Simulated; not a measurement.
Level of theory: PBE0-D3(BJ)/def2-TZVP. No frequencies were computed at this level.

Input:
```yaml
crystal:
  periodic: [false, false, false]
  atoms:
    - { symbol: C, position_ang: [1.937987, 0.153017, 0.112357] }
    - { symbol: C, position_ang: [0.477595, 0.177441, 0.421037] }
    - { symbol: C, position_ang: [-0.477597, -0.177441, -0.421037] }
    - { symbol: C, position_ang: [-1.937986, -0.153016, -0.112356] }
    - { symbol: H, position_ang: [2.116657, -0.196735, -0.901559] }
    - { symbol: H, position_ang: [2.460201, -0.504079, 0.807845] }
    - { symbol: H, position_ang: [2.363625, 1.150729, 0.219999] }
    - { symbol: H, position_ang: [0.219312, 0.516141, 1.416919] }
    - { symbol: H, position_ang: [-0.219314, -0.516141, -1.416919] }
    - { symbol: H, position_ang: [-2.116658, 0.196738, 0.901558] }
    - { symbol: H, position_ang: [-2.363622, -1.15073, -0.219996] }
    - { symbol: H, position_ang: [-2.4602, 0.504076, -0.807848] }
basis:
  gaussian: { orbitals: def2-tzvp }
hamiltonian:
  xc: pbe0
  dispersion: d3bj
relax:
  max_steps: 150
```

Output:

```
Functional definition: PBE0
1072 factors; their error is unknown
mean field evaluation 1: about -4264.7810 eV, gradient 6.3e1 eV
mean field evaluation 2: about -4262.8157 eV, gradient 6.7e1 eV
mean field evaluation 4: about -4274.3470 eV, gradient 2.4e0 eV
mean field evaluation 8: about -4274.3418 eV, gradient 5.4e-2 eV
mean field evaluation 16: about -4274.3418 eV, gradient 6.6e-6 eV
mean field -4274.34177651 eV, -157.0791630338 hartree, gradient 5.0e-6 eV, S^2 0.000000; 0 other end points of the search recorded, 0 dependent functions left out
reference -4274.34180878 eV, -157.0791642196 hartree; 16, 16 occupied and 156, 156 virtual orbitals, 1072 factors
relax step   1: F+E_penalty+E_count = -4274.51054781 eV  Δ(F+E_penalty+E_count) = +0.000e0 eV  max|allowed force component| = 4.525e-1 eV/Å  Δτ_max = 0.0000 Å  (29 SCF iters, accepted)
these checks for a lower state are left out or cut short: starts, cluster_reference, orbital_swaps, neighbouring_geometries, increment
1072 factors; their error is unknown
mean field -4274.35160243 eV, -157.0795241298 hartree, gradient 2.2e-5 eV, S^2 0.000000; 0 other end points of the search recorded, 0 dependent functions left out
reference -4274.35163481 eV, -157.0795253195 hartree; 16, 16 occupied and 156, 156 virtual orbitals, 1072 factors
relax step   2: F+E_penalty+E_count = -4274.51997899 eV  Δ(F+E_penalty+E_count) = -9.431e-3 eV  max|allowed force component| = 2.429e-1 eV/Å  Δτ_max = 0.0151 Å  (30 SCF iters, accepted)
these checks for a lower state are left out or cut short: starts, cluster_reference, orbital_swaps, neighbouring_geometries, increment
1072 factors; their error is unknown
mean field evaluation 32: about -4274.3535 eV, gradient 2.3e-5 eV
mean field -4274.35345728 eV, -157.0795922941 hartree, gradient 2.2e-5 eV, S^2 0.000000; 0 other end points of the search recorded, 0 dependent functions left out
reference -4274.35348970 eV, -157.0795934858 hartree; 16, 16 occupied and 156, 156 virtual orbitals, 1072 factors
relax step   3: F+E_penalty+E_count = -4274.52177371 eV  Δ(F+E_penalty+E_count) = -1.795e-3 eV  max|allowed force component| = 4.608e-2 eV/Å  Δτ_max = 0.0091 Å  (30 SCF iters, accepted)
these checks for a lower state are left out or cut short: starts, cluster_reference, orbital_swaps, neighbouring_geometries, increment
1072 factors; their error is unknown
mean field -4274.35347475 eV, -157.0795929362 hartree, gradient 2.2e-5 eV, S^2 0.000000; 0 other end points of the search recorded, 0 dependent functions left out
reference -4274.35350718 eV, -157.0795941278 hartree; 16, 16 occupied and 156, 156 virtual orbitals, 1072 factors
relax step   4: F+E_penalty+E_count = -4274.52182220 eV  Δ(F+E_penalty+E_count) = -4.849e-5 eV  max|allowed force component| = 3.168e-3 eV/Å  Δτ_max = 0.0012 Å  (31 SCF iters, accepted)
1072 factors; their error is unknown
mean field evaluation 64: about -4274.3535 eV, gradient 8.8e-6 eV
mean field -4274.35347475 eV, -157.0795929362 hartree, gradient 2.2e-5 eV, S^2 0.000000; 1 other end points of the search recorded, 0 dependent functions left out
reference -4274.35350718 eV, -157.0795941278 hartree; 16, 16 occupied and 156, 156 virtual orbitals, 1072 factors
Total energy: -4274.52185463 eV, -157.0857807826 hartree
Atom 0 at     1.939537     0.153729     0.114107 Å, force     0.002446    -0.000410    -0.001557 eV/Å
Atom 1 at     0.481590     0.177554     0.420699 Å, force    -0.003168    -0.001157    -0.002735 eV/Å
Atom 2 at    -0.481592    -0.177554    -0.420699 Å, force     0.003168     0.001157     0.002735 eV/Å
Atom 3 at    -1.939536    -0.153728    -0.114106 Å, force    -0.002446     0.000410     0.001557 eV/Å
Atom 4 at     2.126165    -0.196712    -0.903056 Å, force     0.000521     0.000048     0.000051 eV/Å
Atom 5 at     2.479456    -0.502329     0.804546 Å, force    -0.001231     0.000335    -0.000270 eV/Å
Atom 6 at     2.383065     1.149295     0.217830 Å, force    -0.001180    -0.000555     0.000046 eV/Å
Atom 7 at     0.200930     0.515458     1.418015 Å, force    -0.001588    -0.000510    -0.001175 eV/Å
Atom 8 at    -0.200932    -0.515458    -1.418016 Å, force     0.001588     0.000510     0.001175 eV/Å
Atom 9 at    -2.126166     0.196715     0.903056 Å, force    -0.000521    -0.000048    -0.000051 eV/Å
Atom 10 at    -2.383063    -1.149296    -0.217828 Å, force     0.001180     0.000555    -0.000046 eV/Å
Atom 11 at    -2.479455     0.502327    -0.804548 Å, force     0.001231    -0.000335     0.000270 eV/Å
Dipole moment:    -0.000000     0.000000    -0.000000 e Å
```

Cost: very roughly 28 core-seconds.
